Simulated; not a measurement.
Input (X2C-CCSD(T)/cc-pVTZ-DK):

Input:
```yaml
crystal:
  periodic: [false, false, false]
  atoms:
    - {symbol: C, position_ang: [0.37929460, 0.55476049, 0.30227314]}
    - {symbol: C, position_ang: [0.02534738, -0.76307343, -0.03003155]}
    - {symbol: O, position_ang: [0.69996098, 1.63440694, -0.15189047]}
    - {symbol: O, position_ang: [-1.12129664, -1.30302412, -0.06769073]}
    - {symbol: H, position_ang: [0.94283335, -1.40118499, 0.12320002]}
basis:
  gaussian:
    orbitals: cc-pVTZ-DK
total_charge: -1
magnetization: {spin_polarized: false}
correlation: {method: ccsd_t, electrons: outside_noble_gas}
```

End of the output:

```
cycle   3  -21.41186840 eV  change   -1.9e-1 eV  update   2.7e-2
cycle   4  -21.38991071 eV  change    2.2e-2 eV  update   8.8e-3
cycle   5  -21.38102211 eV  change    8.9e-3 eV  update   4.0e-3
cycle   6  -21.38396959 eV  change   -2.9e-3 eV  update   1.6e-3
cycle   7  -21.38359102 eV  change    3.8e-4 eV  update   9.1e-4
cycle   8  -21.38287003 eV  change    7.2e-4 eV  update   3.9e-4
cycle   9  -21.38312595 eV  change   -2.6e-4 eV  update   2.3e-4
cycle  10  -21.38322176 eV  change   -9.6e-5 eV  update   8.4e-5
cycle  11  -21.38311992 eV  change    1.0e-4 eV  update   3.7e-5
cycle  12  -21.38316442 eV  change   -4.5e-5 eV  update   2.0e-5
cycle  13  -21.38315355 eV  change    1.1e-5 eV  update   1.2e-5
coupled cluster: 0.76 GiB planned
perturbative correction -1.08810810 eV, -0.0399872351 hartree
Total energy: -6177.03252604 eV, -227.0017583891 hartree
Relativity: scalar
```
